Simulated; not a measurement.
Program: an electronic-structure code.

Input file:

```yaml
crystal:
  periodic: [false, false, false]
  atoms:
    - { symbol: Si, position_ang: [0.379773, 0.011058, 0.047275] }
    - { symbol: C, position_ang: [0.872763, -0.012393, 1.868803] }
    - { symbol: H, position_ang: [-0.012672, -0.125511, 2.511527] }
    - { symbol: H, position_ang: [1.556211, -0.848842, 2.076468] }
    - { symbol: H, position_ang: [1.38093, 0.922692, 2.146809] }
    - { symbol: H, position_ang: [1.588417, 0.163376, -0.824928] }
    - { symbol: H, position_ang: [-0.549307, 1.152211, -0.234448] }
    - { symbol: H, position_ang: [-0.313515, -1.26259, -0.329406] }
basis:
  gaussian: { orbitals: def2-TZVP }
hamiltonian:
  xc: revpbe
  dispersion: d4
neb:
  order_check: false
  images: 7
  f_tol: 0.03
  max_iterations: 8
  optimiser: fire
  climbing: immediate
  final_atoms:
    - { symbol: Si, position_ang: [0.379773, 0.011058, 0.047275] }
    - { symbol: C, position_ang: [0.872763, -0.012393, 1.868803] }
    - { symbol: H, position_ang: [-0.012672, -0.125511, 2.511527] }
    - { symbol: H, position_ang: [1.556211, -0.848842, 2.076468] }
    - { symbol: H, position_ang: [1.38093, 0.922692, 2.146809] }
    - { symbol: H, position_ang: [1.588417, 0.163376, -0.824928] }
    - { symbol: H, position_ang: [-0.549307, 1.152211, -0.234448] }
    - { symbol: H, position_ang: [-0.313515, -1.26259, -0.329406] }
  initial_path: idpp
```

Command:

```bash
$ dft run input.yaml --threads 2 --pin off --max-ram 3072MiB --backend cpu --events-out ev --progress --plain --runs-dir out
```

Task: Does this input run?

Result: The program refused the input.

```
Error: invalid value for `neb.final_atoms`: is identical to crystal.atoms — the two endpoints must differ for a path to exist
```

Time and hardware: the revPBE-D4/def2-TZVP path search behind this (8 atoms in its input) lasted 0.03 s of wall time on 2 threads of Arm Neoverse V1. The host was shared with other jobs. The program was a development build.
